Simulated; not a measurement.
We consider 1T (CdI2-type) SnS2, described by r²SCAN+rVV10 (plane waves, PAW).

Numerical settings: plane-wave cutoff 600 eV, 12×12×6 k mesh (along the axes of the cell as run), scalar-relativistic PAW data made under PBE.

Computed at the level's own relaxed cell.

Elastic tensor (GPa, Voigt notation, ions relaxed):

```
  135.3    36.0    11.3    -1.0     0.0     0.0
   36.0   135.3    11.3     1.0     0.0     0.0
   11.3    11.3    27.8     0.0     0.0     0.0
   -1.0     1.0     0.0     9.3     0.0     0.0
    0.0     0.0     0.0     0.0     9.3    -1.0
    0.0     0.0     0.0     0.0    -1.0    49.7
```

Q: Work out the Voigt, Reuss and Hill averages of the bulk and shear moduli, Young's modulus and Poisson's ratio from the printed constants.

A: K_V = [C11 + C22 + C33 + 2(C12 + C13 + C23)]/9 = [298.4 + 2 × 58.6]/9 = 46.2 GPa. G_V = [298.4 − 58.6 + 3 × 68.3]/15 = 29.6 GPa. From the compliances S = C⁻¹, K_R = 24.8 and G_R = 15.8 GPa. Hill means: K = 35.5, G = 22.7 GPa. E = 9KG/(3K + G) = 56 GPa, ν = (3K − 2G)/(6K + 2G) = 0.24, K/G = 1.56.

Computed values are for the static lattice.
